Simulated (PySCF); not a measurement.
**Calibrating a computed adiabatic ionisation energy**

Computed at ωB97X-D3(BJ)/ma-def2-TZVP // PBE0-D3(BJ)/def2-SVP with PySCF (density fitting, grid level 2). ωB97X-D3(BJ) is ωB97X-V with D3(BJ) in place of VV10. Zero-point energies come from unscaled PBE0-D3(BJ)/def2-SVP harmonic frequencies.

```csv
molecule,computed / eV,measured / eV
"tert-butyl radical, `C[C](C)C` (C4H9•, doublet)",6.76,6.64
"1-penten-3-yne, `C=CC#CC` (C5H6)",8.71,9.00
`C/C=C/C` (C4H8),8.87,9.10
`C=C=C` (C3H4),9.51,9.69
"1-pentyne, `C#CCCC` (C5H8)",9.81,10.10
`C#CCC` (C4H6),9.94,?
"acetylene, `C#C` (C2H2)",11.23,11.40
```

Task: Fit a straight line to the complete rows and predict the measured value of 1-butyne, `C#CCC` (C4H6).

Result: measured = -0.421 + 1.065·computed (6 points, rms 0.11 eV, correlation 0.997). At 9.94 this gives 10.17 eV; the measured value is 10.18 eV, so the fit is off by 0.01.

Measured values: NIST Chemistry WebBook, evaluated or the median of agreeing entries.

(1-butyne) Hardware: 1 thread of Arm Neoverse N1, shared with other jobs. Command: `OMP_NUM_THREADS=1 python redox_run.py task.json out`. Structures, frequencies and single points: 9.8 min.
